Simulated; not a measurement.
# AgS3: from a trial structure to a relaxed crystal

Method: DFT PBE, scalar-relativistic, plane waves, PAW. Cutoff 420 eV, Γ-centred k mesh, Gaussian smearing, no spin polarisation in the final step.

AgS3 was placed on the A15 structure type (Pm-3n, No. 223), with Ag in place of Si, S in place of Cr, at a guessed volume.

```
CELL_PARAMETERS angstrom
5.55459 0.00000 0.00000
0.00000 5.55459 0.00000
0.00000 0.00000 5.55459
ATOMIC_POSITIONS crystal
Ag 0.00000 0.00000 0.00000
Ag 0.50000 0.50000 0.50000
S 0.00000 0.50000 0.25000
S 0.00000 0.50000 0.75000
S 0.25000 0.00000 0.50000
S 0.75000 0.00000 0.50000
S 0.50000 0.75000 0.00000
S 0.50000 0.25000 0.00000
```

Cell and atoms relax at zero pressure; the relaxation can't lower the symmetry of the start. After a coarse first stage the cell is made exact in the group found at 0.06 Å.

Energies over the elements count from the elements' standard structures at the same level, with no empirical corrections.

Task: What does it relax into?

Result: It keeps Pm-3n (No. 223). The result has the A15 structure. Conventional cell: a = 5.202 Å. Ag is coordinated by 12 S at 2.91 Å; S has 2 S at 2.60 Å, 4 Ag at 2.91 Å and 8 S at 3.19 Å.

Space group Pm-3n (No. 223). a = 5.202 Å, b = 5.202 Å, c = 5.202 Å, α = 90.00°, β = 90.00°, γ = 90.00°
| atom | site | symmetry | x | y | z |
| --- | --- | --- | --- | --- | --- |
| Ag | 2a | m-3. | 0.0000 | 0.0000 | 0.0000 |
| S | 6c | -4m.2 | 0.0000 | 0.5000 | 0.2500 |

Task: What are its volume, energy, density and gap?

Result: The volume per atom is 17.60 Å³. The density is 4.81 g/cm³ and the energy over the elements is 0.90 eV/atom. The gap on the 8×8×8 mesh is 0 eV (a metal).

The final run used a 8×8×8 mesh on its 8-atom cell and 0.10 eV smearing. For metals, differences of a few meV/atom aren't resolved. A structure relaxed within its symmetry needn't be a true minimum.

Cost: 3 runs of about 1 core-minutes in all, on Arm Neoverse V2 (shared hosts).